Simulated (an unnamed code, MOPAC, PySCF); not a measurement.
Dimer: HCl (SMILES Cl) (first 2 atoms) with HCl (SMILES Cl); geometry from B3LYP-D3(BJ)/def2-TZVP, rigid monomers moved along the line of their centres of mass till Cl1···H4 is 4.48 Å.
(charge 0, multiplicity 1):
```xyz
4

Cl    -0.163     0.379    -0.102
H      0.964    -0.229    -0.196
Cl     0.647     0.019     5.569
H      0.274     0.204     4.351
```

Interaction energies are E(AB) − E(A) − E(B) at the monomers' geometry in the complex; basis-set methods are counterpoise corrected. Rows marked so take none.

Frozen-core correlation. CBS(a, b) extrapolates the correlation energy as X⁻³ and adds the Hartree–Fock energy of set b. Rows in 3-21G, 6-31G* carry no dispersion term and start afresh at each structure (6-31G* with six Cartesian d functions). MP2/6-31G* freezes PySCF's default core. The state that PM6, PM7 reach isn't checked; PM7 holds dispersion and hydrogen-bond terms.

Run with the unnamed code (Gaussian basis) for Hartree–Fock, density functionals and correlated methods; MOPAC for PM6, PM7 (differences of heats of formation); PySCF for 3-21G rows, 6-31G* rows, the dispersion terms.

Other levels give for the interaction energy: PBE/def2-TZVPPD -12.4; B3LYP/def2-TZVPPD -9.1; B3LYP-D3(BJ)/def2-TZVPPD -13.9; wB97M-V/def2-TZVPPD -14.2; MP2/CBS(aug-cc-pV(T+d)Z, aug-cc-pV(Q+d)Z) + ΔCCSD(T)/aug-cc-pV(T+d)Z -14.4 meV.

### Question
What do these common cheap choices give for the same quantity: PM6, PM7, HF/3-21G (no counterpoise), HF/6-31G*, HF/6-31G* (no counterpoise), M06-2X/6-31G* (no counterpoise), MP2/6-31G*, MP2/6-31G* (no counterpoise)?

### Answer
PM6 -7.8; PM7 -13.9; HF/3-21G (no counterpoise) -12.5; HF/6-31G* -12.1; HF/6-31G* (no counterpoise) -12.8; M06-2X/6-31G* (no counterpoise) -15.4; MP2/6-31G* -13.3; MP2/6-31G* (no counterpoise) -14.2 meV. They span -15.4 to -7.8 meV.

The unnamed code is a first-principles code.
